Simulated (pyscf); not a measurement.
Thermochemistry of product channels of O=Ta(=O)–Cl (SMILES [O]=[Ta](=[O])[Cl]) + H₂S (SMILES S) on the singlet surface, in eV, from ωB97M-D3(BJ)/def2-TZVP energies (ideal gas, 1 atm, RRHO with modes under 100 cm⁻¹ raised to 100, one conformer, R ln 2 for chiral ones without a mode under 150 cm⁻¹). Optimised with ωB97X-D3(BJ)/def2-SVP in PySCF.

```json
[
 {"products": "O=Ta(OH)(SH)–Cl (SMILES [O]=[Ta]([OH])([SH])[Cl])", "ΔE": "?", "ΔH(298 K)": "-3.26", "ΔG(600 K)": "-2.37", "ΔG(900 K)": "-1.96"},
 {"products": "O=TaH(Cl)–O–SH (SMILES [O]=[TaH]([Cl])[O]S)", "ΔE": "-0.81", "ΔH(298 K)": "-0.77", "ΔG(600 K)": "+0.22", "ΔG(900 K)": "+0.69"}
]
```

Question: Complete the blanks.

Answer: 
- O=Ta(OH)(SH)–Cl (SMILES [O]=[Ta]([OH])([SH])[Cl]), ΔE: -3.37

The channel to O=TaH(Cl)–O–SH turns unfavourable between 298 and 1200 K (ΔG from -0.27 eV to +1.15 eV).

These are energies of the channels, which say nothing of barriers. Elements past Kr carry the def2 core potentials, without spin-orbit coupling.
